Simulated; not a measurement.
Reaction (substitution at a C–C bond): `CC(O)CF` + CH₃OH → `COCF` + `CCO`

Calculated with an electronic-structure code (gas phase, PBE0-D4/def2-TZVP geometries, no zero-point term in ΔE). CCSD(T)/CBS adds triple-zeta CCSD(T) − MP2 to the extrapolated MP2 energy (def2 sets, frozen cores). This one scheme is used for every species. One conformer a species, not always the lowest.

```json
{"species": "`CC(O)CF`", "CCSD/def2-SVP energy (Eh)": "-292.59288"}
{"species": "CH₃OH", "CCSD/def2-SVP energy (Eh)": "-115.31607"}
{"species": "`COCF`", "CCSD/def2-SVP energy (Eh)": "-253.41975"}
{"species": "`CCO`", "CCSD/def2-SVP energy (Eh)": "-154.48366"}
```

Question: Work out ΔE.

Answer: ΔE = (-253.41975) + (-154.48366) − (-292.59288) − (-115.31607) = 0.00554 Eh = +14.5 kJ/mol. CCSD(T)/CBS gives +24.6 kJ/mol.

Largest T1 diagnostic among the species: 0.011.

At CCSD(T), def2-SVP lies −10.3 kJ/mol from the extrapolated value and def2-TZVPP −4.1 kJ/mol. Leaving LDA and LC-ωPBE aside and taking each functional with its dispersion term where it has one, the values, not all of them listed here, spread over 7.6 kJ/mol, from BLYP-D4 to PBE-QIDH. LDA lies +3.8 kJ/mol from PBE without D4. From BLYP to BHLYP (50 % exact exchange), in def2-TZVPP and without D4, ΔE moves by +5.6 kJ/mol.

Wall times of runs on species here (6 to 12 atoms): BLYP-D4/def2-TZVPP single point (4 runs), 1.1 to 1.6 s each; PBE0-D4/def2-TZVP vibrational analysis (4 runs), 29 s to 1.8 min each. They ran on 2 to 4 threads of Arm Neoverse V1 or Arm Neoverse V2 (where recorded). Some hosts were shared with other jobs. The program was a development build.
